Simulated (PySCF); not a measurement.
# doublet H3NO+: levels of theory compared

We compute a comparison of 6 runs (UB3LYP/def2-TZVPP, UM06-2X/def2-TZVPP, UM06-L/def2-TZVPP, UPBE/def2-TZVPP, USVWN5/def2-TZVPP, UTPSS/def2-TZVPP) of doublet H3NO+. 

The calculation is run with PySCF 2.14.0.

1 further run of the same task is left out (set aside as unsound or not needed). Runs told in other sessions of the task aren't counted.

## 1. Starting point

H3NO+ has 5 atoms, charge +1, and is taken as a doublet. SMILES of the parent species: `NO`. The coordinates come from a GFN2-xTB relaxation. This is one conformer, not always the lowest. That shape belongs to the parent species and isn't relaxed for this state.

Bond lengths: N1–O2 1.432 Å, N1–H3 1.020 Å, N1–H4 1.020 Å, O2–H5 0.966 Å. Angles: N1–O2–H5 105.0°, O2–N1–H3 105.6°, O2–N1–H4 105.6°, H3–N1–H4 107.4°.

## 2. A single-point energy at UB3LYP/def2-TZVPP (run 1)

Contents of job.py:

```python
from pyscf import gto, dft

mol = gto.Mole()
mol.atom = '''
N     -0.338091    -0.692471    -0.591333
O      0.702468     1.274148     0.948189
H     -0.305701    -2.279274     0.501269
H     -2.185827    -0.216015    -0.859107
H      2.127151     1.913593     0.001002
'''
mol.verbose = 4
mol.max_memory = 1860
mol.unit = 'bohr'
mol.charge = 1
mol.basis = 'def2-tzvpp'
mol.spin = 1
mol.build()

mf = dft.UKS(mol)
mf.xc = 'b3lyp'
mf.grids.level = 5
mf.conv_tol = 1e-10
mf.kernel()
if not mf.converged:
    mf = mf.newton().run(mf.mo_coeff, mf.mo_occ)

e_tot = mf.e_tot
print('E(%s) = %.9f' % ('B3LYP', e_tot))
```

Started as:

```console
$ OMP_NUM_THREADS=1 python job.py
```

What it wrote:

```text
PySCF version 2.14.0

[... 54 lines left out ...]
WARN: HOMO -0.29976887328543 >= LUMO -0.299768873285423
[... 62 lines left out ...]
converged SCF energy = -131.396778728129  <S^2> = 0.7541108  2S+1 = 2.0041066
E(B3LYP) = -131.396778728
```

It took 29 s on 1 thread of Arm Neoverse V1, shared host; peak memory 0.52 GiB.

## 3. A single-point energy at UM06-2X/def2-TZVPP (run 2)

Contents of run.py:

```python
from pyscf import gto, dft

system = gto.Mole()
system.atom = [
    ('N', (-0.178910, -0.366440, -0.312920)),
    ('O', (0.371730, 0.674250, 0.501760)),
    ('H', (-0.161770, -1.206140, 0.265260)),
    ('H', (-1.156690, -0.114310, -0.454620)),
    ('H', (1.125640, 1.012630, 0.000530)),
]
system.max_memory = 1860
system.basis = 'def2-tzvpp'
system.verbose = 3
system.charge = 1
system.spin = 1
system.build()

mf = dft.UKS(system, xc='m06-2x')
mf.grids.level = 5
mf.conv_tol = 1e-10
mf.kernel()
if not mf.converged:
    mf = mf.newton().run(mf.mo_coeff, mf.mo_occ)

e_tot = mf.e_tot
print('E = %.10f Eh' % e_tot)
```

Started as:

```console
$ OMP_NUM_THREADS=1 python run.py
```

What it wrote:

```text
WARN: HOMO -0.294804210142011 >= LUMO -0.294804210142019

converged SCF energy = -131.328594629896  <S^2> = 0.75507787  2S+1 = 2.0050714
E = -131.3285946299 Eh
```

Run time: 75 s. Hardware: 1 thread of Arm Neoverse V1, shared host; peak memory 0.58 GiB.

Runs 3 to 5 aren't shown in full; the table further down has their settings and results.

## 4. A single-point energy at UTPSS/def2-TZVPP (run 6)

Contents of calc.py:

```python
from pyscf import gto, dft

system = gto.M(
    atom='''
N     -0.178910    -0.366440    -0.312920
O      0.371730     0.674250     0.501760
H     -0.161770    -1.206140     0.265260
H     -1.156690    -0.114310    -0.454620
H      1.125640     1.012630     0.000530
''',
    charge=1,
    spin=1,
    max_memory=1860,
    basis='def2-tzvpp',
    verbose=3,
)

myscf = dft.UKS(system)
myscf.xc = 'tpss'
myscf.conv_tol = 1e-10
myscf.grids.level = 5
myscf.kernel()
if not myscf.converged:
    myscf = myscf.newton().run(myscf.mo_coeff, myscf.mo_occ)

energy = myscf.e_tot
print('E = %.10f Eh' % energy)
```

Started as:

```console
$ OMP_NUM_THREADS=1 python calc.py
```

What it wrote:

```text
converged SCF energy = -131.416977666572  <S^2> = 0.75342702  2S+1 = 2.0034241
E = -131.4169776666 Eh
```

It took 59 s on 1 thread of Arm Neoverse V1, shared host; peak memory 0.58 GiB.

## 5. Overview of the runs

```csv
run,level,energy (Eh),HOMO energy (eV),LUMO energy (eV),⟨S²⟩,wall time
1,UB3LYP/def2-TZVPP,-131.396779,-17.03,-13.77,0.754,29 s
2,UM06-2X/def2-TZVPP,-131.328595,-19.16,-12.03,0.755,75 s
3,UM06-L/def2-TZVPP,-131.375262,-15.53,-14.23,0.754,58 s
4,UPBE/def2-TZVPP,-131.256412,-15.40,-14.75,0.752,20 s
5,USVWN5/def2-TZVPP,-130.393135,-15.52,-15.17,0.752,16 s
6,UTPSS/def2-TZVPP,-131.416978,-15.54,-14.44,0.753,59 s
```

## 6. What came out

| quantity | value |
| --- | --- |
| run 6: total energy | -131.41698 Eh |
| run 6: HOMO energy (highest over α and β) | -15.54 eV |
| run 6: LUMO energy (lowest over α and β) | -14.44 eV |
| run 6: ⟨S²⟩ | 0.753 |

Totals of different functionals can't be ranked against each other. All runs together took 4.3 min, the longest 75 s.
